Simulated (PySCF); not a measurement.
These are M06-2X/def2-TZVP // B3LYP-D3(BJ)/def2-TZVP in PySCF values and carry that method's errors. Isolated molecules, 0 K electronic values unless said otherwise. One relaxed conformer stands for a flexible species; it need not be the lowest. Delta-SCF ions had no search for a lower state. Excitations are Tamm–Dancoff values on a coarser integration grid. The basis has no diffuse functions, so Rydberg states are missing or too high.

Reference species (SMILES): `O=CC=O` (O–C–C–O torsion 180°) (neutral, multiplicity 1).

| Property | Value |
|---|---|
| T1 excitation (TDA) | 2.19 eV |
| vertical ionisation energy (Delta-SCF) | 10.76 eV |
| S1 oscillator strength | 0.000 |

After one change: the T1 excitation (TDA) rises by 1.41 eV; the vertical ionisation energy (Delta-SCF) decreases by 0.89 eV; the S1 oscillator strength hardly moves.

**Question.** What was changed between the two runs? The new species is one of these.
(A) `C=O`
(B) `NC=O`
(C) `CC=O`
(D) `CC(C)C=O` (C–C–C–O torsion 119°)

**Answer.** D, `CC(C)C=O` (C–C–C–O torsion 119°)
